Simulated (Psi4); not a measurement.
# P2H4 (diphosphine): r2SCAN/cc-pVTZ-DK (sfX2C, sweep point 2), part 2 of 2

Psi4 1.11.

## 3. The doublet cation

File h4p2.in:

```
memory 1600 MB

molecule system {
  1 2
  P      0.365100    -1.048800    -0.082300
  P     -0.365200     1.049100     0.078100
  H     -0.497000    -1.521600     0.945000
  H     -0.572100    -1.392900    -1.094900
  H      0.502800     1.524600    -0.942900
  H      0.566400     1.389600     1.097000
  symmetry c1
}

set {
  reference            uks
  puream               true
  scf_type             pk
  dft_radial_points    99
  dft_spherical_points 590
  maxiter              150
  relativistic         x2c
}

e_tot = energy("r2scan/cc-pVTZ-DK")
```

The run is started by

```bash
$ psi4 -n 1 h4p2.in h4p2.out
```

h4p2.out:

```text
Psi4 1.11 release

Relativistic analytic gradients are not implemented yet, re-routing to finite differences.

   => Loading Basis Set <=

    Name: CC-PVTZ-DK
    Role: ORBITAL
    Keyword: BASIS

         ---------------------------------------------------------
                                   SCF
                              UKS Reference
                        1 Threads,   1525 MiB Core
         ---------------------------------------------------------

  ==> Geometry <==

    Molecular point group: c1
    Full point group: C1

    Geometry (in Angstrom), charge = 1, multiplicity = 2:

       Center              X                  Y                   Z               Mass
    ------------   -----------------  -----------------  -----------------  -----------------
         P            0.365145417507    -1.048936252521    -0.080392464712    30.973761998420
         P           -0.365154582493     1.048963747479     0.080007535288    30.973761998420
         H           -0.496954582493    -1.521736252521     0.946907535288     1.007825032230
         H           -0.572054582493    -1.393036252521    -1.092992464712     1.007825032230
         H            0.502845417507     1.524463747479    -0.940992464712     1.007825032230
         H            0.566445417507     1.389463747479     1.098907535288     1.007825032230

  Running in c1 symmetry.

  Rotational constants: A =      2.15258  B =      0.19476  C =      0.19342 [cm^-1]
  Rotational constants: A =  64532.86850  B =   5838.88252  C =   5798.62070 [MHz]
  Nuclear repulsion =   88.619053933149516

  Charge       = 1
  Multiplicity = 2
  Electrons    = 33
  Nalpha       = 17
  Nbeta        = 16

  ==> Algorithm <==

  SCF Algorithm Type is PK.
  DIIS enabled.
  MOM disabled.
  Fractional occupation disabled.
  Guess Type is SAD.
  Energy threshold   = 1.00e-06
  Density threshold  = 1.00e-06
  Integral threshold = 1.00e-12

  ==> Primary Basis <==

  Basis Set: CC-PVTZ-DK
    Blend: CC-PVTZ-DK
    Number of shells: 48
    Number of basis functions: 124
    Number of Cartesian functions: 138
    Spherical Harmonics?: true
    Max angular momentum: 3

  ==> DFT Potential <==

   => LibXC <=

    Version 7.1.2

   => Composite Functional: R2SCAN <=

    r2SCAN Meta-GGA XC Functional  (0.1021/acs.jpclett.0c02405)

    Deriv               =              1
    GGA                 =           TRUE
    Meta                =           TRUE

    Exchange Hybrid     =          FALSE
    MP2 Hybrid          =          FALSE

   => Exchange Functionals <=

    1.0000   XC_MGGA_X_R2SCAN

   => Correlation Functionals <=

    1.0000   XC_MGGA_C_R2SCAN

   => LibXC Density Thresholds  <==

    XC_MGGA_C_R2SCAN:  1.00E-15
    XC_MGGA_X_R2SCAN:  1.00E-11

   => Molecular Quadrature <=

    Radial Scheme          =       TREUTLER
    Pruning Scheme         =           NONE
    Nuclear Scheme         =       TREUTLER

    Blocking Scheme        =         OCTREE
    BS radius alpha        =              1
    Pruning alpha          =              1
    Radial Points          =             99
    Spherical Points       =            590
    Total Points           =         333260
    Total Blocks           =           2409
    Max Points             =            256
    Max Functions          =            124
    Weights Tolerance      =       1.00E-15

   => Loading Basis Set <=

    Name: (CC-PVTZ-DK AUX)
    Role: DECON
    Keyword: BASIS_RELATIVISTIC

  ==> Integral Setup <==

  Using in-core PK algorithm.
   Calculation information:
      Number of atoms:                   6
      Number of AO shells:              48
      Number of primitives:            152
      Number of atomic orbitals:       138
      Number of basis functions:       124

      Integral cutoff                 1.00e-12
      Number of threads:                 1

  Performing in-core PK
  Using 60070250 doubles for integral storage.
  We computed 674427 shell quartets total.
  Whereas there are 692076 unique shell quartets.

  ==> DiskJK: Disk-Based J/K Matrices <==

    J tasked:                  Yes
    K tasked:                   No
    wK tasked:                  No
    Memory [MiB]:             1029
    Schwarz Cutoff:          1E-12

  Cached 4.2% of DFT collocation blocks in 0.107 [GiB].

 OEINTS: Using relativistic (X2C) overlap, kinetic, and potential integrals.
         ------------------------------------------------------------
         Spin-Free X2C Integrals at the One-Electron Level (SFX2C-1e)
         ------------------------------------------------------------

  ==> X2C Options <==

    Computational Basis: CC-PVTZ-DK
    X2C Basis: (CC-PVTZ-DK AUX)
    The X2C Hamiltonian will be computed in the X2C Basis

    Comparing only 124 out of 182 elements of H_Dirac

    The 1-norm of |H_X2C - H_Dirac| is: 65.119094552189

    WARNING: The X2C and Dirac Hamiltonians have substatially different eigenvalues!
             This is probably caused by the recontraction of the basis set.

  Minimum eigenvalue in the overlap matrix is 2.7391729035E-03.
  Reciprocal condition number of the overlap matrix is 5.0819737043E-04.
    Using symmetric orthogonalization.

  ==> Pre-Iterations <==

  SCF Guess: Superposition of Atomic Densities via on-the-fly atomic UHF (no occupation information).

   -------------------------
    Irrep   Nso     Nmo
   -------------------------
     A        124     124
   -------------------------
    Total     124     124
   -------------------------

  ==> Iterations <==

                        Total Energy        Delta E     RMS |[F,P]|

   @UKS iter SAD:  -686.39927492298546   -6.86399e+02   0.00000e+00
   @UKS iter   1:  -686.34255240409402    5.67225e-02   2.68292e-03 DIIS/ADIIS
   @UKS iter   2:  -686.36427671113142   -2.17243e-02   1.52704e-03 DIIS/ADIIS
   @UKS iter   3:  -686.37931054215164   -1.50338e-02   3.29843e-04 DIIS/ADIIS
   @UKS iter   4:  -686.38053101599326   -1.22047e-03   6.55275e-05 DIIS
   @UKS iter   5:  -686.38060675616282   -7.57402e-05   2.03842e-05 DIIS
   @UKS iter   6:  -686.38061622771272   -9.47155e-06   5.47939e-06 DIIS
   @UKS iter   7:  -686.38061715369759   -9.25985e-07   3.23651e-06 DIIS
   @UKS iter   8:  -686.38061720245912   -4.87615e-08   2.95296e-06 DIIS
   @UKS iter   9:  -686.38061731769483   -1.15236e-07   7.37133e-07 DIIS
  Energy and wave function converged.

  ==> Post-Iterations <==

   Electrons on quadrature grid:
      Nalpha   =   17.0000000021 ; deviation = 2.109e-09
      Nbeta    =   15.9999999452 ; deviation = -5.483e-08
      Ntotal   =   32.9999999473 ; deviation = -5.272e-08

   @Spin Contamination Metric:   1.507520603E-02
   @S^2 Expected:                7.500000000E-01
   @S^2 Observed:                7.650752060E-01
   @S   Expected:                5.000000000E-01
   @S   Observed:                5.000000000E-01

    Orbital Energies [Eh]
    ---------------------

    Alpha Occupied:

       1A    -77.258686     2A    -77.258680     3A     -6.782718
       4A     -6.782674     5A     -4.895702     6A     -4.895447
       7A     -4.890477     8A     -4.890452     9A     -4.889758
      10A     -4.889721    11A     -0.905185    12A     -0.807463
      13A     -0.621236    14A     -0.573758    15A     -0.565288
      16A     -0.561835    17A     -0.498048

    Alpha Virtual:

      18A     -0.272322    19A     -0.229061    20A     -0.219726
      21A     -0.202003    22A     -0.144139    23A     -0.057950
      24A     -0.055374    25A     -0.050339    26A     -0.015665
      27A      0.010999    28A      0.032575    29A      0.051496
      30A      0.055476    31A      0.084051    32A      0.112831
      33A      0.165639    34A      0.171634    35A      0.218643
      36A      0.237209    37A      0.239444    38A      0.264646
      39A      0.311701    40A      0.343349    41A      0.351756
      42A      0.357334    43A      0.373812    44A      0.523590
      45A      0.548629    46A      0.626585    47A      0.644601
      48A      0.670796    49A      0.695392    50A      0.706980
      51A      0.738542    52A      0.765903    53A      0.864523
      54A      0.931753    55A      0.935568    56A      0.986635
      57A      1.014584    58A      1.018692    59A      1.059461
      60A      1.066116    61A      1.136751    62A      1.151377
      63A      1.173731    64A      1.174038    65A      1.190197
      66A      1.208489    67A      1.247871    68A      1.307814
      69A      1.337230    70A      1.348513    71A      1.348905
      72A      1.422184    73A      1.485518    74A      1.506847
      75A      1.528709    76A      1.553525    77A      1.581151
      78A      1.630331    79A      1.758619    80A      1.821334
      81A      1.827833    82A      1.870467    83A      1.974138
      84A      2.178493    85A      2.193184    86A      2.431673
      87A      2.444957    88A      2.590988    89A      2.651324
      90A      2.757106    91A      3.059888    92A      3.061064
      93A      3.076439    94A      3.140366    95A      3.142620
      96A      3.195266    97A      3.242892    98A      3.284477
      99A      3.341640   100A      3.398182   101A      3.423778
     102A      3.458526   103A      3.483673   104A      3.555047
     105A      3.557711   106A      3.579940   107A      3.585453
     108A      3.589523   109A      3.825080   110A      3.847052
     111A      3.864962   112A      3.898813   113A      3.938262
     114A      3.940882   115A      4.023341   116A      4.030089
     117A      4.051670   118A      4.113479   119A      4.178713
     120A      4.182812   121A      4.654183   122A      4.689729
     123A      5.345272   124A      5.431567

    Beta Occupied:

       1A    -77.255970     2A    -77.255964     3A     -6.780594
       4A     -6.780550     5A     -4.890316     6A     -4.890001
       7A     -4.888602     8A     -4.888577     9A     -4.886433
      10A     -4.886415    11A     -0.890952    12A     -0.788303
      13A     -0.616399    14A     -0.567505    15A     -0.557390
      16A     -0.530798

    Beta Virtual:

      17A     -0.433243    18A     -0.242775    19A     -0.213961
      20A     -0.213073    21A     -0.190936    22A     -0.131632
      23A     -0.038969    24A     -0.031584    25A     -0.031297
      26A     -0.002447    27A      0.016300    28A      0.050543
      29A      0.058101    30A      0.079064    31A      0.115186
      32A      0.121262    33A      0.170585    34A      0.187418
      35A      0.246691    36A      0.254726    37A      0.255910
      38A      0.273903    39A      0.324827    40A      0.359589
      41A      0.365354    42A      0.367831    43A      0.393227
      44A      0.550748    45A      0.574054    46A      0.635660
      47A      0.652209    48A      0.675869    49A      0.709692
      50A      0.717738    51A      0.759503    52A      0.775133
      53A      0.884447    54A      0.946440    55A      0.957298
      56A      1.009869    57A      1.034050    58A      1.034293
      59A      1.084944    60A      1.092128    61A      1.160973
      62A      1.175990    63A      1.186819    64A      1.202901
      65A      1.234242    66A      1.237984    67A      1.268152
      68A      1.334192    69A      1.351186    70A      1.368288
      71A      1.368458    72A      1.435339    73A      1.489280
      74A      1.538773    75A      1.559654    76A      1.584617
      77A      1.615615    78A      1.655849    79A      1.794843
      80A      1.840120    81A      1.847493    82A      1.902941
      83A      1.994953    84A      2.198950    85A      2.214082
      86A      2.443258    87A      2.453721    88A      2.601355
      89A      2.663152    90A      2.765493    91A      3.061288
      92A      3.061436    93A      3.079734    94A      3.141784
      95A      3.146172    96A      3.197957    97A      3.244199
      98A      3.286840    99A      3.347193   100A      3.398262
     101A      3.424740   102A      3.461667   103A      3.488050
     104A      3.560850   105A      3.562514   106A      3.586343
     107A      3.587813   108A      3.593768   109A      3.833719
     110A      3.856718   111A      3.871513   112A      3.907386
     113A      3.945111   114A      3.946108   115A      4.030026
     116A      4.038199   117A      4.060743   118A      4.118779
     119A      4.185728   120A      4.188802   121A      4.660265
     122A      4.696869   123A      5.350424   124A      5.437941

    Final Occupation by Irrep:
              A
    DOCC [    16 ]
    SOCC [     1 ]
    NA   [    17 ]
    NB   [    16 ]

  @UKS Final Energy:  -686.38061731769483

   => Energetics <=

    Nuclear Repulsion Energy =             88.6190539331495160
    One-Electron Energy =               -1116.2997187187249892
    Two-Electron Energy =                 389.0735270116945230
    DFT Exchange-Correlation Energy =     -47.7734795438137780
    Empirical Dispersion Energy =           0.0000000000000000
    VV10 Nonlocal Energy =                  0.0000000000000000
    Total Energy =                       -686.3806173176948278

  UHF NO Occupations:
  HONO-2 :   15  A 1.9996565
  HONO-1 :   16  A 1.9934464
  HONO-0 :   17  A 1.0000000
  LUNO+0 :   18  A 0.0065536
  LUNO+1 :   19  A 0.0003435
  LUNO+2 :   20  A 0.0002279
  LUNO+3 :   21  A 0.0001774

Computation Completed

Properties will be evaluated at   0.000000,   0.000000,   0.000000 [a0]

Properties computed using the SCF density matrix

 Multipole Moments:

 ------------------------------------------------------------------------------------
     Multipole            Electronic (a.u.)      Nuclear  (a.u.)        Total (a.u.)
 ------------------------------------------------------------------------------------

 L = 1.  Multiply by 2.5417464519 to convert [e a0] to [Debye]
 Dipole X            :         -0.0002570            0.0002725            0.0000155
 Dipole Y            :          0.0007796           -0.0008175           -0.0000378
 Dipole Z            :         -0.0102481            0.0114446            0.0011965
 Magnitude           :                                                    0.0011971

 ------------------------------------------------------------------------------------

	total time  =         84 seconds =       1.40 minutes

    Psi4 run time: 0:01:23.54
```

Wall time 85 s (1 thread of Intel Xeon Platinum 8259CL at 2.50GHz (Skylake/Cascade Lake), shared host); peak memory 1 GiB.

## 4. Summary of results

This closing draws on all 2 parts.

Level: r2SCAN/cc-pVTZ-DK (sfX2C, sweep point 2).

| quantity | value |
| --- | --- |
| singlet P2H4: total energy | -686.71027 Eh |
| singlet P2H4: dipole moment | 0.00 D |
| singlet P2H4: HOMO energy | -6.04 eV |
| singlet P2H4: LUMO energy | -0.75 eV |
| singlet P2H4: HOMO–LUMO gap | 5.29 eV |
| doublet cation: total energy | -686.38062 Eh |
| doublet cation: HOMO energy (highest over α and β) | -13.55 eV |
| doublet cation: LUMO energy (lowest over α and β) | -11.79 eV |
| doublet cation: ⟨S²⟩ | 0.765 |
| vertical ionisation energy (to the doublet cation) | 8.970 eV |

What this shows: Removing an electron at fixed nuclei costs 8.97 eV (865 kJ/mol). The negative HOMO energy of the first species, 6.04 eV, lies 2.93 eV below that difference.
